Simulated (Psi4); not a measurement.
# UMP2/def2-SVPD run of AlNH3O (SMILES [NH2][Al][OH])

What is the vertical ionisation energy of AlNH3O at UMP2/def2-SVPD? 

Program for the calculation: Psi4 1.11.

2 further runs of the same task are left out: 2 set aside as unsound or not needed. Runs told in other sessions of the task aren't counted.

## Step 1: The system as given

The species is AlNH3O (6 atoms), meant as a doublet with charge 0. As SMILES, `[NH2][Al][OH]`. The shape is that of a PBE0-D4/def2-TZVP optimisation. This is one conformer, not always the lowest.

Bond lengths: N1–Al2 1.769 Å, Al2–O3 1.705 Å, N1–H4 1.009 Å, N1–H5 1.006 Å, O3–H6 0.956 Å. Angles: N1–Al2–O3 116.1°, Al2–N1–H4 124.1°, Al2–N1–H5 125.0°, Al2–O3–H6 122.8°, H4–N1–H5 110.9°.

## Step 2: The energy at UMP2/def2-SVPD

The input, job.inp:

```
memory 2200 MB

molecule {
  0 2
  N     -0.923900     0.240200    -0.760800
  Al     0.595200     0.601300     0.070700
  O      1.194100    -0.618500     1.101200
  H     -1.434300    -0.623600    -0.657200
  H     -1.394700     0.861600    -1.396800
  H      2.005700    -0.525100     1.596800
  units angstrom
  symmetry c1
}

set {
  basis           def2-SVPD
  reference       uhf
  puream          true
  e_convergence   1e-09
  d_convergence   1e-08
  scf_type        pk
  num_frozen_docc 7
  mp2_type        conv
  maxiter         100
}

e = energy("mp2")
```

Run with:

```bash
$ psi4 -i job.inp -o job.out -n 1
```

job.out:

```text
[...]
  Running in c1 symmetry.
[...]
  Nuclear repulsion =   93.731213434316217
[...]
  Multiplicity = 2
[...]
  Nalpha       = 16
  Nbeta        = 15
[...]
    Number of basis functions: 91
[...]
   @UHF iter   1:  -372.66425898232694   -8.96080e-01   7.49238e-03 DIIS/ADIIS
[...]
   @UHF iter  14:  -372.87614078371371   -5.62750e-12   9.96226e-09 DIIS
[...]
   @S^2 Observed:                7.523470492E-01
[...]
    Orbital Energies [Eh]
    ---------------------
    Alpha Occupied:
       1A    -58.461531     2A    -20.537273     3A    -15.530082
       4A     -4.893870     5A     -3.212960     6A     -3.209401
       7A     -3.207856     8A     -1.286159     9A     -1.094852
      10A     -0.684771    11A     -0.640010    12A     -0.579678
      13A     -0.536112    14A     -0.497727    15A     -0.398889
      16A     -0.310407
    Alpha Virtual:
      17A      0.067915    18A      0.073320    19A      0.092408
      20A      0.131275    21A      0.139951    22A      0.155128
      23A      0.169249    24A      0.181258    25A      0.190274
[...]
  @UHF Final Energy:  -372.87614078371371
   => Energetics <=
    Nuclear Repulsion Energy =             93.7312134343162171
    One-Electron Energy =                -703.4690119895044518
    Two-Electron Energy =                 236.8616577714744835
    Total Energy =                       -372.8761407837137085
  UHF NO Occupations:
  HONO-2 :   14  A 1.9995297
  HONO-1 :   15  A 1.9994887
  HONO-0 :   16  A 1.0000000
  LUNO+0 :   17  A 0.0005113
  LUNO+1 :   18  A 0.0004703
[...]
 Multipole Moments:
 ------------------------------------------------------------------------------------
     Multipole            Electronic (a.u.)      Nuclear  (a.u.)        Total (a.u.)
 ------------------------------------------------------------------------------------
 L = 1.  Multiply by 2.5417464519 to convert [e a0] to [Debye]
 Dipole X            :          2.0873396           -1.9880953            0.0992444
 Dipole Y            :          1.4976105           -1.1262401            0.3713704
 Dipole Z            :          0.6259449           -0.7510462           -0.1251013
 Magnitude           :                                                    0.4042471
[...]
	SCS-MP2 Total Energy (a.u.)        :  -373.29831294869234
	SOS-MP2 Total Energy (a.u.)        :  -373.26084778607702
	SCSN-MP2 Total Energy (a.u.)       :  -373.07395684232262
[...]
	SOS-PI-MP2 Total Energy (a.u.)     :  -373.32496561980423
[...]
	MP2 Total Energy (a.u.)            :  -373.30912544019577
[...]
```

Run time: 3.6 s. Hardware: 1 thread of AMD EPYC 9R45 (Zen 5), shared host; peak memory 0.47 GiB.

## Step 3: The singlet cation at the same level

The input, run.py:

```python
import psi4

psi4.set_memory(2200000000)
psi4.set_num_threads(1)
psi4.core.set_output_file('alh3no.out', False)

molecule = psi4.geometry("""
1 1
N     -1.74591797     0.45391222    -1.43770364
Al     1.12476499     1.13629232     0.13360364
O      2.25652197    -1.16879561     2.08096641
H     -2.71043418    -1.17843321    -1.24192801
H     -2.63560103     1.62818803    -2.63956945
H      3.79022369    -0.99229519     3.01751468
units bohr
symmetry c1
""")

options = {'basis': 'def2-SVPD', 'puream': True, 'e_convergence': 1e-09, 'd_convergence': 1e-08, 'scf_type': 'pk', 'num_frozen_docc': 7, 'mp2_type': 'conv'}
psi4.set_options(options)

E = psi4.energy("mp2")
print(f'mp2 energy: {E:.10f} Eh')
```

Run with:

```bash
$ python run.py
```

alh3no.out:

```text
[...]
  Running in c1 symmetry.
[...]
  Nuclear repulsion =   93.731213377113235
[...]
  Multiplicity = 1
[...]
  Nalpha       = 15
  Nbeta        = 15
[...]
    Number of basis functions: 91
[...]
   @RHF iter   1:  -372.38847088065859   -6.20292e-01   7.15698e-03 ADIIS/DIIS
[...]
   @RHF iter  12:  -372.58667509033336   -5.74119e-12   5.17742e-09 DIIS
[...]
    Orbital Energies [Eh]
    ---------------------
    Doubly Occupied:
       1A    -58.784744     2A    -20.774738     3A    -15.751968
       4A     -5.207587     5A     -3.525956     6A     -3.525811
       7A     -3.523070     8A     -1.508528     9A     -1.302873
      10A     -0.907797    11A     -0.846604    12A     -0.787894
      13A     -0.738063    14A     -0.724430    15A     -0.612329
[...]
  @RHF Final Energy:  -372.58667509033336
   => Energetics <=
    Nuclear Repulsion Energy =             93.7312133771132352
    One-Electron Energy =                -695.5909941035346264
    Two-Electron Energy =                 229.2731056360880189
    Total Energy =                       -372.5866750903333582
[...]
 Multipole Moments:
 ------------------------------------------------------------------------------------
     Multipole            Electronic (a.u.)      Nuclear  (a.u.)        Total (a.u.)
 ------------------------------------------------------------------------------------
 L = 1.  Multiply by 2.5417464519 to convert [e a0] to [Debye]
 Dipole X            :          2.8947056           -1.9880953            0.9066103
 Dipole Y            :          3.0804266           -1.1262401            1.9541865
 Dipole Z            :          0.3503718           -0.7510462           -0.4006744
 Magnitude           :                                                    2.1911931
[...]
	SCS-MP2 Total Energy (a.u.)        :  -373.01250522077260
	SOS-MP2 Total Energy (a.u.)        :  -372.97526821205201
	SCSN-MP2 Total Energy (a.u.)       :  -372.78328649637825
[...]
	SOS-PI-MP2 Total Energy (a.u.)     :  -373.04003373233843
[...]
	MP2 Total Energy (a.u.)            :  -373.02221371792740
[...]
```

Standard output:

```text
mp2 energy: -373.0222137179 Eh
```

Wall time 2.7 s (1 thread of AMD EPYC 9R45 (Zen 5), shared host); peak memory 0.46 GiB.

## Step 4: What came out

Level: UMP2/def2-SVPD, 7 core orbitals frozen.

| quantity | value |
| --- | --- |
| doublet AlNH3O: total energy | -373.30913 Eh |
| doublet AlNH3O: HOMO energy (Hartree–Fock orbitals) (highest over α and β) | -8.45 eV |
| doublet AlNH3O: LUMO energy (Hartree–Fock orbitals) (lowest over α and β) | 0.62 eV |
| doublet AlNH3O: correlation energy (7 core orbitals frozen) | -433.0 mEh |
| doublet AlNH3O: ⟨S²⟩ of the reference determinant | 0.752 |
| singlet cation: total energy | -373.02221 Eh |
| singlet cation: HOMO energy (Hartree–Fock orbitals) | -16.66 eV |
| singlet cation: LUMO energy (Hartree–Fock orbitals) | -7.29 eV |
| singlet cation: HOMO–LUMO gap (Hartree–Fock orbitals) | 9.38 eV |
| singlet cation: correlation energy (7 core orbitals frozen) | -435.5 mEh |
| vertical ionisation energy (to the singlet cation) | 7.807 eV |

Removing an electron at fixed nuclei costs 7.81 eV (180 kcal/mol).
